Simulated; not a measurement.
Isolated molecules relaxed with PBE0-D4/def2-TZVP; ΔE leaves out vibrations. CCSD(T)/CBS adds triple-zeta CCSD(T) − MP2 to the extrapolated MP2 energy (def2 sets, frozen cores). Functionals use def2-TZVPP. B3LYP here is the variant with VWN-RPA as its local correlation; programs differ in this. Each species was taken in one conformer, which may not be the lowest.

Reaction (formal exchange of groups at a C–O bond): `CCOC(O)F` + `C#CCC` → `C#CCCCC` + `OC(O)F`

Question: Is it downhill or uphill in electronic energy at CCSD(T)/CBS, and by how much? (Estimate.)

Answer: the program gave: Downhill: ΔE = -38.3 kJ/mol.

Question: What do these levels give: PBE0-D4, B3LYP-D4, ωB97X-V, ωB97M-V, PBE, MP2/def2-TZVPP, SCS-MP2/def2-TZVPP, CCSD/def2-TZVPP, CCSD(T)/def2-TZVPP, HF/def2-QZVPP, HF/CBS(def2), CCSD/CBS(def2)? (Estimate.)

Answer: the program gave: PBE0-D4 -35.7, B3LYP-D4 -28.8, ωB97X-V -30.8, ωB97M-V -33.5, PBE -31.2, MP2/def2-TZVPP -42.2, SCS-MP2/def2-TZVPP -37.4, CCSD/def2-TZVPP -36.1, CCSD(T)/def2-TZVPP -36.1, HF/def2-QZVPP -26.8, HF/CBS(def2) -26.8, CCSD/CBS(def2) -38.3 kJ/mol.

Largest T1 diagnostic among the species: 0.011.

From PBE to PBE0 (25 % exact exchange), in def2-TZVPP and without D4, ΔE moves by −3.2 kJ/mol. In def2-TZVPP, CCSD(T) changes the Hartree–Fock value by −9.3 kJ/mol (the triples alone add −0.0 kJ/mol) and MP2 changes it by −15.4 kJ/mol.

Wall-clock times of runs on species here (7 to 16 atoms): PBE0-D4/def2-TZVPP single point (4 runs), 1.4 to 4.1 s each on 2 to 4 threads, plus one NVIDIA H100 GPU for 2 of the runs; PBE0-D4/def2-TZVP vibrational analysis (3 runs), 60 s to 1.8 min each on 2 to 4 threads, plus one NVIDIA H100 GPU for one of the runs. They ran on AMD EPYC 7R13 or Arm Neoverse V1. The hosts and some GPUs were shared, so the times are rough. The program was a development build.
